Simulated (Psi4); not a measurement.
# r2SCAN/def2-SVPD run of P4 (SMILES P12P3P1P23)

What is the vertical singlet–triplet gap of P4 at r2SCAN/def2-SVPD? 

The results are computed with Psi4 1.11.

3 further runs of the same task are left out: 2 that didn't finish, 1 set aside as unsound or not needed.

### 1 The molecule

The species is P4 (4 atoms), meant as a singlet with charge 0. As SMILES, `P12P3P1P23`. The coordinates come from a PBE0-D4/def2-TZVP relaxation.

Bond lengths: P1–P2 2.184 Å, P1–P3 2.184 Å, P2–P3 2.184 Å, P1–P4 2.184 Å, P2–P4 2.184 Å, P3–P4 2.184 Å. Some angles: P1–P2–P3 60.0°, P1–P2–P4 60.0°, P3–P2–P4 60.0°, P2–P1–P3 60.0°, P2–P1–P4 60.0°, P3–P1–P4 60.0°, P1–P3–P2 60.0°, P1–P3–P4 60.0°, P2–P3–P4 60.0°, P1–P4–P2 60.0°.

### 2 Energy and gradient at r2SCAN/def2-SVPD

Input file p4.json:

```json
{
  "schema_name": "qcschema_input",
  "schema_version": 1,
  "molecule": {
    "schema_name": "qcschema_molecule",
    "schema_version": 2,
    "symbols": ["P", "P", "P", "P"],
    "geometry": [-1.3696735, -0.18897261, 2.11535942, 2.44700636, 0.20749193, 0.59658654, -0.34959933, -2.06301401, -1.41691665, -0.72773353, 2.04449469, -1.29484034],
    "molecular_charge": 0,
    "molecular_multiplicity": 1,
    "fix_symmetry": "c1"
  },
  "driver": "gradient",
  "model": {
    "method": "r2scan",
    "basis": "def2-SVPD"
  },
  "keywords": {
    "puream": true,
    "e_convergence": 1e-09,
    "d_convergence": 1e-08,
    "scf_type": "pk",
    "dft_radial_points": 99,
    "dft_spherical_points": 590,
    "scf_properties": ["LOWDIN_CHARGES", "QUADRUPOLE", "MAYER_INDICES"]
  }
}
```

Run with:

```
psi4 --qcschema p4.json -n 1 --memory 1600MB
```

stdout:

```text
[...]
  Running in c1 symmetry.
[...]
  Nuclear repulsion =  327.132424419381664
[...]
  Multiplicity = 1
[...]
  Nalpha       = 30
  Nbeta        = 30
[...]
    Number of basis functions: 96
[...]
   @RKS iter   1: -1364.87593261364373    2.24705e-01   3.65678e-03 ADIIS/DIIS
[...]
   @RKS iter   8: -1364.95374154655656   -2.79897e-10   8.43645e-09 DIIS
[...]
    Orbital Energies [Eh]
    ---------------------
    Doubly Occupied:
       1A    -76.779905     2A    -76.779871     3A    -76.779868
       4A    -76.779866     5A     -6.505414     6A     -6.505325
       7A     -6.505322     8A     -6.505321     9A     -4.653819
      10A     -4.653261    11A     -4.653259    12A     -4.653257
      13A     -4.651665    14A     -4.651665    15A     -4.651619
      16A     -4.651619    17A     -4.651618    18A     -4.651473
      19A     -4.651473    20A     -4.651471    21A     -0.795595
      22A     -0.516427    23A     -0.516417    24A     -0.516413
      25A     -0.337451    26A     -0.284020    27A     -0.284011
      28A     -0.284005    29A     -0.256007    30A     -0.256005
[...]
  @RKS Final Energy: -1364.95374154655656
   => Energetics <=
    Nuclear Repulsion Energy =            327.1324244193816639
    One-Electron Energy =               -2539.1687124154768753
    Two-Electron Energy =                 939.9876893809718013
    DFT Exchange-Correlation Energy =     -92.9051429314331330
    Empirical Dispersion Energy =           0.0000000000000000
    VV10 Nonlocal Energy =                  0.0000000000000000
    Total Energy =                      -1364.9537415465565573
[...]
 Multipole Moments:
 ------------------------------------------------------------------------------------
     Multipole            Electronic (a.u.)      Nuclear  (a.u.)        Total (a.u.)
 ------------------------------------------------------------------------------------
 L = 1.  Multiply by 2.5417464519 to convert [e a0] to [Debye]
 Dipole X            :         -0.0000022           -0.0000000           -0.0000022
 Dipole Y            :         -0.0000031            0.0000000           -0.0000031
 Dipole Z            :         -0.0000040           -0.0000000           -0.0000040
 Magnitude           :                                                    0.0000055
 L = 2.  Multiply by 1.3450342976 to convert [e a0^2] to [Debye ang]
 Quadrupole XX       :       -165.7464760          127.7349211          -38.0115549
 Quadrupole XY       :          0.0007512           -0.0008126           -0.0000614
[...]
  -Total Gradient:
     Atom            X                  Y                   Z
    ------   -----------------  -----------------  -----------------
       1        0.008701308068     0.001195274052    -0.013452844849
       2       -0.015525599467    -0.001313019972    -0.003787368013
       3        0.002209329595     0.013133282851     0.009009814584
       4        0.004616883899    -0.013003541994     0.008230496279
[...]
```

The result, in JSON:

```text
{
 "driver": "gradient",
 "model": {
  "method": "r2scan",
  "basis": "def2-SVPD"
 },
 "success": true,
 "return_result": [0.008701308068253033, 0.0011952740522706371, -0.013452844848504036, -0.015525599466530565, -0.0013130199716596853, -0.0037873680126471534, 0.002209329595269944, 0.013133282851096245, 0.009009814583558165, 0.004616883899415475, -0.01300354199444953, 0.008230496278728905],
 "properties": {
  "calcinfo_nbasis": 96,
  "calcinfo_nmo": 96,
  "calcinfo_nalpha": 30,
  "calcinfo_nbeta": 30,
  "calcinfo_natom": 4,
  "nuclear_repulsion_energy": 327.13242441938166,
  "return_energy": -1364.9537415465566,
  "return_gradient": [0.008701308068253033, 0.0011952740522706371, -0.013452844848504036, -0.015525599466530565, -0.0013130199716596853, -0.0037873680126471534, 0.002209329595269944, 0.013133282851096245, 0.009009814583558165, 0.004616883899415475, -0.01300354199444953, 0.008230496278728905],
  "scf_one_electron_energy": -2539.168712415477,
  "scf_two_electron_energy": 939.9876893809718,
  "scf_xc_energy": -92.90514293143313,
  "scf_dipole_moment": [-2.1926296608909546e-06, -3.1373939316375887e-06, -4.000004830917447e-06],
  "scf_total_energy": -1364.9537415465566,
  "scf_total_gradient": [0.008701308068253033, 0.0011952740522706371, -0.013452844848504036, -0.015525599466530565, -0.0013130199716596853, -0.0037873680126471534, 0.002209329595269944, 0.013133282851096245, 0.009009814583558165, 0.004616883899415475, -0.01300354199444953, 0.008230496278728905],
  "scf_iterations": 8
 }
}
```

Wall time 35 s (1 thread of Intel Xeon Platinum 8259CL at 2.50GHz (Skylake/Cascade Lake), shared host); peak memory 0.8 GiB.

### 3 The triplet

Input file p4.py:

```python
import psi4

psi4.set_memory(1600000000)
psi4.set_num_threads(1)
psi4.core.set_output_file('psi4.out', False)

molecule = psi4.geometry("""
0 3
P     -0.724800    -0.100000     1.119400
P      1.294900     0.109800     0.315700
P     -0.185000    -1.091700    -0.749800
P     -0.385100     1.081900    -0.685200
symmetry c1
""")

options = {'basis': 'def2-SVPD', 'reference': 'uks', 'puream': True, 'e_convergence': 1e-09, 'd_convergence': 1e-08, 'scf_type': 'pk', 'dft_radial_points': 99, 'dft_spherical_points': 590, 'maxiter': 100}
psi4.set_options(options)

e, wfn = psi4.gradient("r2scan", return_wfn=True)
psi4.oeprop(wfn, "LOWDIN_CHARGES", "MULLIKEN_CHARGES", "QUADRUPOLE")
print('gradient / Eh bohr^-1')
print(e.np.round(6))
print(f'energy = {wfn.energy():.10f} Eh')
```

Run with:

```
python p4.py
```

psi4.out, cut to the lines that bear on the results:

```text
[...]
  Running in c1 symmetry.
[...]
  Nuclear repulsion =  327.132424195368571
[...]
  Multiplicity = 3
[...]
  Nalpha       = 31
  Nbeta        = 29
[...]
    Number of basis functions: 96
[...]
   @UKS iter   1: -1364.70395709064269    3.96680e-01   3.35130e-03 ADIIS/DIIS
[...]
   @UKS iter  36: -1364.77640858233053    8.41283e-12   6.66936e-09 DIIS
[...]
   @S^2 Observed:                2.020424329E+00
[...]
  @UKS Final Energy: -1364.77640858233053
   => Energetics <=
    Nuclear Repulsion Energy =            327.1324241953685714
    One-Electron Energy =               -2538.5505864203623787
    Two-Electron Energy =                 939.5706417119329217
    DFT Exchange-Correlation Energy =     -92.9288880692695329
    Empirical Dispersion Energy =           0.0000000000000000
    VV10 Nonlocal Energy =                  0.0000000000000000
    Total Energy =                      -1364.7764085823305322
[...]
  -Total Gradient:
     Atom            X                  Y                   Z
    ------   -----------------  -----------------  -----------------
       1        0.069479478295    -0.021810905331    -0.033461221860
       2       -0.103809057593     0.037082378974     0.004763273614
       3       -0.026624113986     0.035492216929     0.018242585358
       4        0.061156825251    -0.050635102282     0.010574486657
[...]
 Multipole Moments:
 ------------------------------------------------------------------------------------
     Multipole            Electronic (a.u.)      Nuclear  (a.u.)        Total (a.u.)
 ------------------------------------------------------------------------------------
 L = 1.  Multiply by 2.5417464519 to convert [e a0] to [Debye]
 Dipole X            :         -0.1122299           -0.0000000           -0.1122299
 Dipole Y            :         -0.0656784           -0.0000000           -0.0656784
 Dipole Z            :         -0.0642670            0.0000000           -0.0642670
 Magnitude           :                                                    0.1450498
 L = 2.  Multiply by 1.3450342976 to convert [e a0^2] to [Debye ang]
 Quadrupole XX       :       -167.6493661          127.7349209          -39.9144452
 Quadrupole XY       :          0.7059014           -0.0008126            0.7050888
[...]
  Mulliken Charges: (a.u.)
   Center  Symbol    Alpha    Beta     Spin     Total
[...]
```

The script printed:

```text
gradient / Eh bohr^-1
[[ 0.069479 -0.021811 -0.033461]
 [-0.103809  0.037082  0.004763]
 [-0.026624  0.035492  0.018243]
 [ 0.061157 -0.050635  0.010574]]
energy = -1364.7764085823 Eh
```

Wall time 2.3 min (1 thread of Intel Xeon Platinum 8259CL at 2.50GHz (Skylake/Cascade Lake), shared host); peak memory 0.8 GiB.

### 4 Results

Level: r2SCAN/def2-SVPD.

| quantity | value |
| --- | --- |
| singlet: total energy | -1364.95374 Eh |
| singlet: dipole moment | 0.00 D |
| singlet: HOMO energy | -6.97 eV |
| singlet: LUMO energy | -1.40 eV |
| singlet: HOMO–LUMO gap | 5.57 eV |
| singlet: largest force on an atom | 0.827 eV/Å |
| triplet: total energy | -1364.77641 Eh |
| triplet: dipole moment | 0.37 D |
| triplet: HOMO energy (highest over α and β) | -2.34 eV |
| triplet: ⟨S²⟩ | 2.020 |
| triplet: largest force on an atom | 5.674 eV/Å |
| vertical energy of the triplet above the singlet | 4.825 eV |

At this shape the triplet lies 4.83 eV (111 kcal/mol) above the singlet. The largest force (singlet) is 0.83 eV/Å: the shape isn't a stationary point for this species at this level.
